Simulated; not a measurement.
**Band gap of rutile TiO2 at several levels of theory**

No measured value is used here.

```tsv
level (code)	value (eV)	cell (Å³/atom)
LDA	1.82 (direct)	10.40
PBE	1.90 (direct)	10.40
PBEsol	1.87 (direct)	10.40
RPBE	(withheld)	10.40
PBE-D3(BJ)	1.87	10.46
PBE-D4	1.87	10.45
r²SCAN	2.23 (direct)	10.40
HSE06	(withheld)	10.40
PBE0	4.16 (direct)	10.40
r²SCAN0	4.44 (direct)	10.40
Hartree–Fock	(withheld)	10.40
```

Question: Fill in the missing entries.

Answer: 
- RPBE, value (eV): 1.94 (direct)
- HSE06, value (eV): 3.40 (direct)
- Hartree–Fock, value (eV): 12.50 (indirect)

Computed values are for a static lattice.  PBE-D3(BJ), PBE-D4: the gap is read on the k mesh or supercell of the run alone and can be too large. Values are at the measured cell; PBE-D3(BJ) at the level's own equilibrium cell; PBE-D4 at the level's own equilibrium cell. Cutoffs and k meshes differ between the levels. The program's density-functional and Hartree–Fock values are scalar-relativistic unless marked +SOC, with PAW data made under PBE.
